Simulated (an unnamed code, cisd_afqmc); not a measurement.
Species: Cu, charge 0, doublet.

Total energies in hartree (unnamed code, AFQMC by cisd_afqmc). UHF or UKS for unpaired electrons; spin-orbit terms are left out. The -DK rows use spin-free X2C, correlate 3s3p of the metal (1s2s2p frozen) and give its partners the cc-pVXZ-DK valence sets. AFQMC/CISD: phaseless, guided by CISD from CCSD amplitudes; bars are statistical, one sigma. Outlying blocks are dropped, and bars are widened where a walk drifts. Over all cases where full CI ran beside it in this data, AFQMC minus full CI had a median of +0.1 mEh and passed +0.4 mEh in a tenth of the cases. Open-shell metal atoms are single determinants, not pure terms.

| species | HF/cc-pwCVTZ-DK | CCSD(T)/cc-pwCVTZ-DK | HF/cc-pwCVQZ-DK | CCSD(T)/cc-pwCVQZ-DK | AFQMC/CISD/cc-pwCVTZ-DK |
|---|---|---|---|---|---|
| 1: Cu (doublet) | -1653.15684 | -1654.06642 | -1653.16129 | -1654.13706 | -1654.06217 ± 0.00048 |
| 2: Cu+ (singlet) | -1652.91525 | -1653.79132 | -1652.91950 | -1653.85691 | -1653.79088 ± 0.00031 |

Work out the first ionisation energy (Cu+ (singlet) against Cu (doublet)) in eV: take Hartree-Fock from cc-pwCVQZ-DK, extrapolate the CCSD(T) correlation energy as X^-3 (X = 3, 4), and add AFQMC/CISD - CCSD(T) in cc-pwCVTZ-DK. 1 hartree = 27.211 eV.


Species 1: correlation (64·(-0.97577) - 27·(-0.90958))/37 = -1.02407; step +0.00425; E1 = -1653.16129 + (-1.02407) + (+0.00425) = -1654.18111
Species 2: correlation (64·(-0.93741) - 27·(-0.87607))/37 = -0.98217; step +0.00044; E2 = -1652.91950 + (-0.98217) + (+0.00044) = -1653.90123
-1·E1 +1·E2 = 0.27988 hartree = 7.62 ± 0.02 eV. The bar is the root of the summed squares. Measured: 7.73 eV (NIST values in pymatgen's periodic table), between the lowest fine-structure levels. The composite differs from it by -0.11 eV; spin-orbit terms are not in it. Without the AFQMC/CISD - CCSD(T) step the gap would nearly vanish: the step raises Cu by 0.00425 hartree, but Cu+ by only 0.00044.
